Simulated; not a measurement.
Input (wB97X/def2-TZVPD):

Input:
```yaml
crystal:
  periodic: [false, false, false]
  atoms:
    - {symbol: P, position_ang: [-0.04496903, 0.00048136, 0.09617846]}
    - {symbol: H, position_ang: [-0.06103425, 1.54423027, -0.31742499]}
    - {symbol: H, position_ang: [1.16133067, -0.10779988, -0.65224997]}
    - {symbol: H, position_ang: [-0.42576094, -1.44365083, -0.47300196]}
basis:
  gaussian:
    orbitals: def2-TZVPD
hamiltonian:
  xc: {name: wB97X}
total_charge: -1
magnetization: {spin_polarized: true, initial_magnetization: 1}
```

Output:

```
WARN dft: RAYON_NUM_THREADS=1 ignored (pool sized by the plan → 1); use --threads N
Functional definition: wB97X
integrals: 0.02 GiB planned
428 factors; their error is unknown
integrals: 0.05 GiB planned
178 factors; integrals over basis functions are off by at most 6.7e-6 eV
mean field: 0.24 GiB planned
mean field evaluation 1: about -9335.0187 eV, gradient 8.4e0 eV
mean field evaluation 2: about -9335.4243 eV, gradient 4.9e0 eV
mean field evaluation 4: about -9335.5422 eV, gradient 3.3e-1 eV
mean field evaluation 8: about -9335.5583 eV, gradient 9.8e-2 eV
mean field evaluation 16: about -9335.5586 eV, gradient 5.8e-4 eV
mean field -9335.55864773 eV, -343.0754524352 hartree, gradient 7.8e-5 eV, S^2 0.756507; 0 other end points of the search recorded, 0 dependent functions left out
reference -9335.55863694 eV, -343.0754520386 hartree; 10, 9 occupied and 60, 61 virtual orbitals, 428 factors
Total energy: -9335.55863694 eV, -343.0754520386 hartree
```
